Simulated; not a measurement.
The input, for the program:

```yaml
crystal:
  periodic: [false, false, false]
  atoms:
    - {symbol: N, position_ang: [0.000000, 0.000000, 0.055493]}
    - {symbol: C, position_ang: [0.000000, 0.000000, -1.107975]}
    - {symbol: H, position_ang: [0.000000, 0.000000, 1.052482]}
basis:
  gaussian: {orbitals: def2-SVP}
magnetization: {spin_polarized: true, initial_magnetization: 2}
correlation: {method: bccd_t, electrons: valence}
accuracy: high
output: {forces: true}
```

```sh
$ dft run in.yaml --threads 1 --pin off --events-out ev --progress --plain --max-ram 2393MiB
```

Task: Roughly how long does this take on 1 thread of AMD EPYC 7B13, shared host, and how much host memory?

Result: 5 s wall and 0.2 GiB.

```
658 factors; integrals over basis functions are off by at most 3.4e-9 eV
mean field evaluation 1: about -2517.6552 eV, gradient 1.7e1 eV
mean field evaluation 2: about -2517.6574 eV, gradient 1.7e1 eV
mean field evaluation 4: about -2519.4643 eV, gradient 3.2e0 eV
mean field evaluation 8: about -2519.7058 eV, gradient 4.4e-1 eV
mean field evaluation 16: about -2519.7203 eV, gradient 1.6e-8 eV
mean field evaluation 32: about -2518.4090 eV, gradient 8.7e-9 eV
mean field evaluation 64: about -2517.7596 eV, gradient 1.2e0 eV
mean field evaluation 96: about -2517.5690 eV, gradient 1.1e1 eV
mean field evaluation 128: about -2517.6228 eV, gradient 1.8e-2 eV
mean field evaluation 160: about -2514.8258 eV, gradient 3.6e0 eV
...
mean field -2519.72029147 eV, -92.5980127839 hartree, gradient 1.6e-8 eV, S^2 2.126390; 4 other end points of the search recorded, 0 dependent functions left out
determinant -2519.72029147 eV, -92.5980127839 hartree, with singles and doubles -2526.52815957 eV, -92.8481973220 hartree
determinant -2518.40903837 eV, -92.5498251210 hartree, with singles and doubles -2524.83441734 eV, -92.7859534429 hartree
determinant -2517.62281731 eV, -92.5209320299 hartree, with singles and doubles -2524.05263468 eV, -92.7572234601 hartree
2 core orbitals not correlated: weight in the atoms' cores, before any rotation towards them, 1.000 or more for the frozen orbitals, at most 0.000 for the correlated occupied ones
reference -2519.72029147 eV, -92.5980127839 hartree; 6, 4 occupied and 25, 27 virtual orbitals, 658 factors
second order -6.19597388 eV of doubles, -0.00000000 eV of singles
...
cycle  17  -6.79243593 eV  change    1.7e-8 eV  update   3.8e-8
cycle  18  -6.79243511 eV  change    8.2e-7 eV  update   1.0e-7
cycle  19  -6.79243512 eV  change   -7.7e-9 eV  update   4.6e-8
cycle  20  -6.79243506 eV  change    5.8e-8 eV  update   2.4e-8
cycle  21  -6.79243506 eV  change    9.2e-9 eV  update   1.1e-8
cycle  22  -6.79243505 eV  change    4.4e-9 eV  update   6.3e-9
cycle  23  -6.79243505 eV  change    4.8e-9 eV  update   2.8e-9
cycle  24  -6.79243505 eV  change   8.9e-12 eV  update   1.3e-9
cycle  25  -6.79243505 eV  change   2.9e-10 eV  update  4.7e-10
perturbative correction -0.23912715 eV, -0.0087877606 hartree
the calculation of the forces begins
mean field evaluation 416: about -2519.7203 eV, gradient 1.6e-8 eV
Total energy: -2526.75185367 eV, -92.8564179283 hartree
Atom 0 at     0.000000     0.000000     0.055493 Å, force    -0.000000    -0.000000     7.936532 eV/Å
Atom 1 at     0.000000     0.000000    -1.107975 Å, force     0.000000     0.000000    -7.809100 eV/Å
Atom 2 at     0.000000     0.000000     1.052482 Å, force     0.000000     0.000000    -0.127432 eV/Å
Dipole moment:    -0.000000    -0.000000     0.259217 e Å
```

Forces (eV/Å):
```
N    0.000  0.000  7.937
C    0.000  0.000 -7.809
H    0.000  0.000 -0.127
```
